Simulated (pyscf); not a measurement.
H₂B–AsH–AsH₂ + hydrogen (H₂) → H₂B–AsH₂ + AsH₃ (four-centre exchange; singlet surface; As–As, H–H broken, As–H, As–H formed). PySCF, gas phase, ωB97X-D3(BJ)/def2-SVP geometries. Energies in kcal/mol from the separated reactants.

```tsv
level	barrier	reaction energy
PBE/def2-TZVP	30.4	+13.2
r²SCAN/def2-TZVP	…	+11.5
B3LYP-D3(BJ)/def2-TZVP	32.3	+8.2
PBE0-D3(BJ)/def2-TZVP	33.1	+12.5
M06-2X/def2-TZVP	38.3	+12.6
ωB97M-D3(BJ)/def2-TZVP	…	…
```

Task: Fill in the missing entries.

Result: 
- r²SCAN/def2-TZVP, barrier: 33.5
- ωB97M-D3(BJ)/def2-TZVP, barrier: 36.3
- ωB97M-D3(BJ)/def2-TZVP, reaction energy: +7.9

The functionals in the table span 7.9 kcal/mol in this barrier, from PBE to M06-2X. On the reactant side the descent ends in a loose complex of H₂B–AsH–AsH₂ and H₂ (not fully relaxed), 0.6 kcal/mol under the separated species and 39.4 kcal/mol under the saddle at ωB97X-D3(BJ)/def2-TZVP. On the product side the descent ends in an adduct with a As–B contact, 21.7 kcal/mol under the separated species and 47.4 kcal/mol under the saddle at ωB97X-D3(BJ)/def2-TZVP. At ωB97X-D3(BJ) the barrier from the zero used here is 38.8 kcal/mol. H₂B–AsH–AsH₂ itself is closed to a three-membered ring by a dative As–B contact. One saddle was located; it need not be the lowest between these sides. Elements up to Kr have no core potential and no relativistic terms here.
